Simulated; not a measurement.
Input file for the program: U-CCSD(T)/cc-pVDZ on C2H4 (SMILES C=C), a point of a bond scan (R = 4.239 Å).

Input:
```yaml
crystal:
  periodic: [false, false, false]
  atoms:
    - {symbol: C, position_ang: [-0.66203009, -0.00497945, -0.01848744]}
    - {symbol: C, position_ang: [3.57496249, 0.02688903, 0.09983218]}
    - {symbol: H, position_ang: [-1.23918624, 0.91176517, -0.00780313]}
    - {symbol: H, position_ang: [-1.22384631, -0.93029085, -0.06097800]}
    - {symbol: H, position_ang: [4.15211864, -0.88985559, 0.08914787]}
    - {symbol: H, position_ang: [4.13677871, 0.95220043, 0.14232274]}
basis:
  gaussian:
    orbitals: cc-pVDZ
correlation: {method: ccsd_t, electrons: outside_noble_gas}
scf: {omitted_lower_state_checks: [cluster_reference]}
magnetization: {spin_polarized: true, initial_magnetization: 0}
```

The head of its log:

```
WARN dft: RAYON_NUM_THREADS=1 ignored (pool sized by the plan → 1); use --threads N
Functional definition: HF
these checks for a lower state are left out or cut short: cluster_reference
integrals: 0.02 GiB planned
438 factors; integrals over basis functions are off by at most 1.4e-3 eV
mean field: 0.08 GiB planned
mean field evaluation 1: about -2114.9782 eV, gradient 9.5e0 eV
mean field evaluation 2: about -2114.9775 eV, gradient 9.5e0 eV
mean field evaluation 4: about -2115.6187 eV, gradient 4.6e-1 eV
mean field evaluation 8: about -2115.6222 eV, gradient 2.8e-6 eV
mean field evaluation 16: about -2117.1703 eV, gradient 2.2e-2 eV
mean field evaluation 32: about -2118.2612 eV, gradient 1.5e0 eV
mean field evaluation 64: about -2116.1960 eV, gradient 4.0e-3 eV
mean field -2118.29410099 eV, -77.8458723801 hartree, gradient 1.3e-6 eV, S^2 2.023344; 9 other end points of the search recorded, 0 dependent functions left out
2 core orbitals not correlated
reference -2118.29410099 eV, -77.8458723801 hartree; 6, 6 occupied and 40, 40 virtual orbitals, 438 factors
```

Task: Give the final energy of this run.

Result: -78.0750 hartree (reference determinant -77.8459, T1 diagnostic 0.009). Its determinant has ⟨S²⟩ = 2.02, a mixture of spin states.
